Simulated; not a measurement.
Consider the substitution at a C–C bond: `O=CCC1CO1` + NH₃ → `NC=O` + `CC1CO1`.

Computed with an electronic-structure code on PBE0-D4/def2-TZVP structures; ΔE is electronic, products minus reactants. CCSD(T)/CBS is the MP2 limit (def2-TZVPP, def2-QZVPP) plus CCSD(T) − MP2 in def2-TZVPP, frozen cores. This one scheme is used for every species. One conformer a species, not always the lowest.

| species | CCSD(T)/CBS(def2) energy (Eh) |
| --- | --- |
| `O=CCC1CO1` | -306.10206 |
| NH₃ | -56.50880 |
| `NC=O` | -169.73435 |
| `CC1CO1` | -192.89474 |

Work out ΔE.

ΔE = (-169.73435) + (-192.89474) − (-306.10206) − (-56.50880) = -0.01823 Eh = -47.9 kJ/mol.

Largest T1 diagnostic among the species: 0.016.

In def2-TZVPP, CCSD(T) changes the Hartree–Fock value by +10.7 kJ/mol (the triples alone add −0.1 kJ/mol) and MP2 changes it by +7.1 kJ/mol. Leaving LDA and LC-ωPBE aside and taking each functional with its dispersion term where it has one, the values, not all of them listed here, spread over 10.1 kJ/mol, from PBE-D4 to ωB97M-V. LDA lies −5.5 kJ/mol from PBE without D4. At CCSD(T), def2-SVP lies −9.4 kJ/mol from the extrapolated value and def2-TZVPP −0.2 kJ/mol.

Wall-clock times of runs on species here (4 to 12 atoms): LC-wPBE/def2-TZVPP single point (2 runs), 0.45 to 0.75 s each; CCSD(T)/def2-TZVPP single point (4 runs), 1.6 s to 2.3 min each. They ran on 2 to 4 threads of various AMD EPYC and Intel Xeon processors (where recorded). Some hosts were shared, so the times are rough. The program was a development build.
